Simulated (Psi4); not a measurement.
# C2H3S (SMILES C=[C]S): ULRC-wPBE/cc-pCVDZ (density fitting)

What is the energy change on altering one bond length of C2H3S at ULRC-wPBE/cc-pCVDZ (density fitting)? 

The calculation is run with Psi4 1.11.

1 further run of the same task is left out (set aside as unsound or not needed).

### Step 1. The structure to begin with

The species is C2H3S (6 atoms), meant as a doublet with charge 0. As SMILES, `C=[C]S`. The shape is that of a GFN2-xTB optimisation.

Bond lengths: C1–C2 1.301 Å, C2–S3 1.692 Å, C1–H4 1.080 Å, C1–H5 1.088 Å, S3–H6 1.342 Å. Angles: C1–C2–S3 137.6°, C2–C1–H4 120.5°, C2–C1–H5 124.4°, C2–S3–H6 95.6°, H4–C1–H5 115.0°.

### Step 2. Energy and gradient at ULRC-wPBE/cc-pCVDZ (density fitting)

Input file calc.in:

```
memory 1.6 GB

molecule geom {
  0 2
  C     -0.357980     0.138860    -0.976080
  C     -0.265150    -0.162780     0.286270
  S      0.936320    -0.665150     1.366470
  H     -1.323590     0.290760    -1.434170
  H      0.493710     0.303210    -1.632720
  H      0.516690     0.095090     2.390240
  units angstrom
}

set {
  basis     cc-pCVDZ
  reference uks
}

gradient("lrc-wpbe")
```

Started as:

```sh
$ psi4 calc.in calc.out -n 1
```

calc.out:

```text
[...]
  Running in c1 symmetry.
[...]
  Nuclear repulsion =   85.843448263747604
[...]
  Multiplicity = 2
[...]
  Nalpha       = 16
  Nbeta        = 15
[...]
    Number of basis functions: 78
[...]
   @DF-UKS iter   1:  -475.75272745078337   -3.67416e-01   6.92950e-03 ADIIS/DIIS
[...]
   @DF-UKS iter  16:  -475.89302255334638   -8.86757e-12   8.56173e-09 DIIS
[...]
   @S^2 Observed:                7.589793670E-01
[...]
    Orbital Energies [Eh]
    ---------------------
    Alpha Occupied:
       1A    -88.231761     2A    -10.101192     3A    -10.063534
       4A     -7.862426     5A     -5.880747     6A     -5.876857
       7A     -5.869933     8A     -0.925217     9A     -0.830299
      10A     -0.643841    11A     -0.564840    12A     -0.525128
      13A     -0.501547    14A     -0.427671    15A     -0.357705
      16A     -0.297043
    Alpha Virtual:
      17A      0.078273    18A      0.111209    19A      0.155152
      20A      0.182892    21A      0.235505    22A      0.367101
      23A      0.430298    24A      0.469265    25A      0.509427
[...]
  @DF-UKS Final Energy:  -475.89302255334638
   => Energetics <=
    Nuclear Repulsion Energy =             85.8434482637476037
    One-Electron Energy =                -824.1826600084991696
    Two-Electron Energy =                 294.9620422115513634
    DFT Exchange-Correlation Energy =     -32.5158530201462241
    Empirical Dispersion Energy =           0.0000000000000000
    VV10 Nonlocal Energy =                  0.0000000000000000
    Total Energy =                       -475.8930225533463840
[...]
 Multipole Moments:
 ------------------------------------------------------------------------------------
     Multipole            Electronic (a.u.)      Nuclear  (a.u.)        Total (a.u.)
 ------------------------------------------------------------------------------------
 L = 1.  Multiply by 2.5417464519 to convert [e a0] to [Debye]
 Dipole X            :          1.3865880           -1.3343878            0.0522003
 Dipole Y            :         -1.3867300            1.6321220            0.2453919
 Dipole Z            :          2.3628842           -2.2694085            0.0934758
 Magnitude           :                                                    0.2677308
[...]
  -Total Gradient:
     Atom            X                  Y                   Z
    ------   -----------------  -----------------  -----------------
       1        0.000067924065    -0.005154267200     0.013820505877
       2        0.005095176773     0.003054499348    -0.013244174507
       3       -0.008928025535     0.006940935161    -0.002106197599
       4        0.013020923603    -0.000507651691     0.005121669142
       5       -0.009830101403    -0.000396590521     0.003350767522
       6        0.000556353372    -0.003948736306    -0.006927278269
[...]
```

Run time: 11 s. Hardware: 1 thread of INTEL XEON PLATINUM 8581C at 2.10GHz (Emerald Rapids), shared host; peak memory 0.52 GiB.

### Step 3. The distorted shape at the same level

Input file job.json:

```json
{
 "schema_name": "qcschema_input",
 "schema_version": 1,
 "molecule": {
  "schema_name": "qcschema_molecule",
  "schema_version": 2,
  "symbols": ["C", "C", "S", "H", "H", "H"],
  "geometry": [-3.09068676, -0.20345925, 0.01679022, -2.91526348, -0.77347624, 2.40228599, -0.64481424, -1.72281795, 4.44356815, -4.9154252, 0.08359015, -0.84887442, 0.93297668, 0.57298386, -3.08539364, -1.43780001, -0.28617257, 6.37821306],
  "molecular_charge": 0,
  "molecular_multiplicity": 2
 },
 "driver": "gradient",
 "model": {
  "method": "lrc-wpbe",
  "basis": "cc-pCVDZ"
 },
 "keywords": {
  "reference": "uks"
 }
}
```

Started as:

```sh
$ psi4 --qcschema job.json -n 1 --memory 1600MB
```

stdout:

```text
[...]
  Running in c1 symmetry.
[...]
  Nuclear repulsion =   82.642394292763541
[...]
  Multiplicity = 2
[...]
  Nalpha       = 16
  Nbeta        = 15
[...]
    Number of basis functions: 78
[...]
   @DF-UKS iter   1:  -475.55120002634931   -4.97971e-01   7.26402e-03 DIIS/ADIIS
[...]
   @DF-UKS iter  22:  -475.77055576072593   -1.47224e-11   9.40162e-09 DIIS
[...]
   @S^2 Observed:                7.780925771E-01
[...]
    Orbital Energies [Eh]
    ---------------------
    Alpha Occupied:
       1A    -88.244668     2A    -10.115501     3A    -10.082092
       4A     -7.875178     5A     -5.894150     6A     -5.889713
       7A     -5.881594     8A     -0.928196     9A     -0.819136
      10A     -0.630985    11A     -0.534491    12A     -0.512716
      13A     -0.449888    14A     -0.410471    15A     -0.374528
      16A     -0.329442
    Alpha Virtual:
      17A      0.001640    18A      0.083283    19A      0.110639
      20A      0.156313    21A      0.207638    22A      0.376429
      23A      0.428374    24A      0.468718    25A      0.516370
[...]
  @DF-UKS Final Energy:  -475.77055576072593
   => Energetics <=
    Nuclear Repulsion Energy =             82.6423942927635409
    One-Electron Energy =                -817.5781427664863941
    Two-Electron Energy =                 291.5417822604870253
    DFT Exchange-Correlation Energy =     -32.3765895474901555
    Empirical Dispersion Energy =           0.0000000000000000
    VV10 Nonlocal Energy =                  0.0000000000000000
    Total Energy =                       -475.7705557607259266
[...]
 Multipole Moments:
 ------------------------------------------------------------------------------------
     Multipole            Electronic (a.u.)      Nuclear  (a.u.)        Total (a.u.)
 ------------------------------------------------------------------------------------
 L = 1.  Multiply by 2.5417464519 to convert [e a0] to [Debye]
 Dipole X            :          0.0117169           -0.1986869           -0.1869700
 Dipole Y            :         -1.7617571            1.8512772            0.0895201
 Dipole Z            :          3.6356115           -3.1450169            0.4905946
 Magnitude           :                                                    0.5325925
[...]
  -Total Gradient:
     Atom            X                  Y                   Z
    ------   -----------------  -----------------  -----------------
       1        0.029508722060     0.010467962156    -0.090937245944
       2       -0.036534713024    -0.016740324811     0.085944315886
       3        0.003574683390     0.010551108857    -0.013576103983
       4        0.003598224432    -0.000285729406     0.027180259886
       5        0.000880039455     0.000199916852    -0.000724505864
       6       -0.001015704677    -0.004249130921    -0.007885979597
[...]
```

The result, in JSON:

```text
{
 "driver": "gradient",
 "model": {
  "method": "lrc-wpbe",
  "basis": "cc-pCVDZ"
 },
 "success": true,
 "return_result": [0.029508722059708226, 0.010467962156251134, -0.09093724594375913, -0.03653471302427881, -0.016740324811488523, 0.0859443158858671, 0.0035746833896729557, 0.010551108856557995, -0.013576103982615427, 0.0035982244323078394, -0.0002857294058315543, 0.027180259886365965, 0.0008800394546687729, 0.00019991685185018063, -0.0007245058637742401, -0.0010157046771965966, -0.004249130921092831, -0.007885979597115178],
 "properties": {
  "calcinfo_nbasis": 78,
  "calcinfo_nmo": 78,
  "calcinfo_nalpha": 16,
  "calcinfo_nbeta": 15,
  "calcinfo_natom": 6,
  "nuclear_repulsion_energy": 82.64239429276354,
  "return_energy": -475.7705557607259,
  "return_gradient": [0.029508722059708226, 0.010467962156251134, -0.09093724594375913, -0.03653471302427881, -0.016740324811488523, 0.0859443158858671, 0.0035746833896729557, 0.010551108856557995, -0.013576103982615427, 0.0035982244323078394, -0.0002857294058315543, 0.027180259886365965, 0.0008800394546687729, 0.00019991685185018063, -0.0007245058637742401, -0.0010157046771965966, -0.004249130921092831, -0.007885979597115178],
  "scf_one_electron_energy": -817.5781427664864,
  "scf_two_electron_energy": 291.541782260487,
  "scf_xc_energy": -32.376589547490155,
  "scf_dipole_moment": [-0.18697001192017662, 0.08952014114287388, 0.49059464896801463],
  "scf_total_energy": -475.7705557607259,
  "scf_total_gradient": [0.029508722059708226, 0.010467962156251134, -0.09093724594375913, -0.03653471302427881, -0.016740324811488523, 0.0859443158858671, 0.0035746833896729557, 0.010551108856557995, -0.013576103982615427, 0.0035982244323078394, -0.0002857294058315543, 0.027180259886365965, 0.0008800394546687729, 0.00019991685185018063, -0.0007245058637742401, -0.0010157046771965966, -0.004249130921092831, -0.007885979597115178],
  "scf_iterations": 22
 }
}
```

Wall time 12 s (1 thread of INTEL XEON PLATINUM 8581C at 2.10GHz (Emerald Rapids), shared host); peak memory 0.51 GiB.

### Step 4. Summary of results

Level: ULRC-wPBE/cc-pCVDZ (density fitting).

| quantity | value |
| --- | --- |
| first shape: total energy | -475.89302 Eh |
| first shape: dipole moment | 0.68 D |
| first shape: HOMO energy (highest over α and β) | -8.08 eV |
| first shape: LUMO energy (lowest over α and β) | 0.19 eV |
| first shape: ⟨S²⟩ | 0.759 |
| first shape: largest force on an atom | 0.759 eV/Å |
| distorted shape: total energy | -475.77056 Eh |
| distorted shape: dipole moment | 1.35 D |
| distorted shape: HOMO energy (highest over α and β) | -8.96 eV |
| distorted shape: LUMO energy (lowest over α and β) | -0.29 eV |
| distorted shape: ⟨S²⟩ | 0.778 |
| distorted shape: largest force on an atom | 4.946 eV/Å |
| energy change with the C1–H5 bond stretched from 1.088 to 2.720 Å | 3.332 eV |

In words: With the C1–H5 bond stretched from 1.088 to 2.720 Å the energy rises by 3.33 eV (322 kJ/mol). The first shape isn't relaxed at this level, so the change isn't measured from a minimum. The largest force (first shape) is 0.76 eV/Å: the shape isn't a stationary point for this species at this level.
